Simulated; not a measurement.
Debugging a single point from an input written key by key of C₃H₃F₂S (charge -1), SMILES C=C([S-])C(F)F (the DFT code, driven from Python).

Script `c3h3f2s_deck.py`:
```python
import dft as az
import numpy as np
import pandas as pd

deck = {
    'crystal': {
        'periodic': [False, False, False],
        'atoms': [
            {'symbol': 'C', 'position_ang': [-1.3383, -0.3241, -0.2245]},
            {'symbol': 'C', 'position_ang': [-0.3163, 0.4869, 0.1126]},
            {'symbol': 'S', 'position_ang': [-0.5095, 2.1741, 0.5631]},
            {'symbol': 'C', 'position_ang': [1.114, -0.0561, 0.0621]},
            {'symbol': 'F', 'position_ang': [1.2258, -1.1167, -0.7997]},
            {'symbol': 'F', 'position_ang': [1.5162, -0.5428, 1.274]},
            {'symbol': 'H', 'position_ang': [-1.1711, -1.3564, -0.5083]},
            {'symbol': 'H', 'position_ang': [-2.3601, 0.0399, -0.2126]},
            {'symbol': 'H', 'position_ang': [1.8392, 0.695, -0.2667]},
        ],
    },
    'total_charge': -1,
    'basis': {'gaussian': 'def2-SVP'},
    'hamiltonian': {'xc': {'name': 'wB97X-V'}},
    'output': {'forces': True},
}
session = az.Session.from_dict(deck)
report = session.plan(threads=1).execute().report

for key in ('converged', 'free_energy_ev', 'reference_energy_ev', 'n_frozen', 'n_occupied', 'n_virtual'):
    print(f'{key:22s} {report[key]}')
symbols = ['C', 'C', 'S', 'C', 'F', 'F', 'H', 'H', 'H']
state = report['mean_field']['state']
print(f'mean field: {state["energy"]["hartree"]:.7f} Ha, <S^2> = {abs(state["spin_squared"]):.4f}, stability: {state.get("stability", {}).get("kind")}')

print('forces (eV/A)')
for symbol, f in zip(symbols, report['forces_ev_ang']):
    print(f'  {symbol:2s} {f[0]:9.4f} {f[1]:9.4f} {f[2]:9.4f}')
charges = report['charge_distribution']
table = pd.DataFrame({'atom': symbols, 'mulliken': charges['mulliken_charges_e'], 'lowdin': charges['lowdin_charges_e']})
print(table.round(3).to_string())
print('dipole (e A):', np.round(charges['dipole_moment_e_ang'], 4) + 0.0)
```

```console
$ python c3h3f2s_deck.py
Traceback (most recent call last):
  File "c3h3f2s_deck.py", line 25, in <module>
    session = az.Session.from_dict(deck)
dft.RefusalError: basis.gaussian: expected a mapping; given the str 'def2-SVP'
```

Why does it end like this?

The fault: basis as plain word. The change:

```diff
--- before
+++ after
@@ -20,3 +20,3 @@
     'total_charge': -1,
-    'basis': {'gaussian': 'def2-SVP'},
+    'basis': {'gaussian': {'orbitals': 'def2-SVP'}},
     'hamiltonian': {'xc': {'name': 'wB97X-V'}},
```

With that change:

```console
$ python c3h3f2s_deck.py
converged              True
free_energy_ev         -19415.025048734395
reference_energy_ev    -19415.025048734395
n_frozen               0
n_occupied             [28, 28]
n_virtual              [75, 75]
mean field: -713.4890106 Ha, <S^2> = 0.0000, stability: minimum
forces (eV/A)
  C     0.2031   -0.4233   -0.0110
  C     0.0996    1.1468    0.0775
  S     0.5274   -0.5383   -0.0262
  C    -0.8221   -0.1367    0.0596
  F     0.0573   -0.2582   -0.1731
  F     0.0434    0.1074    0.1524
  H     0.1021   -0.4886   -0.1766
  H    -0.2952    0.1988    0.0633
  H     0.0844    0.3921    0.0342
  atom  mulliken  lowdin
0    C    -0.089  -0.153
1    C    -0.204  -0.344
2    S    -0.598  -0.349
3    C     0.522  -0.068
4    F    -0.268   0.018
5    F    -0.260   0.022
6    H    -0.040  -0.036
7    H    -0.027  -0.028
8    H    -0.036  -0.060
dipole (e A): [ 0.5664 -0.7549 -0.2324]
```

Caveats:
- Total energies depend on the basis set; only differences at equal settings carry meaning.
- The geometry is a force-field or estimated start, not a minimum of this method, and the basis set is short of its limit.
- The Löwdin charges here are taken after orthogonalising the functions within each atom; they differ from plain Löwdin charges, and their signs can be unphysical.
- An ion's dipole depends on the origin; the program takes it about the centre of nuclear charge.
- Anions want diffuse functions, which this basis lacks.
- Timing: 17 s on 1 thread of Arm Neoverse V1, with other jobs on the host, peak memory 0.38 GiB.
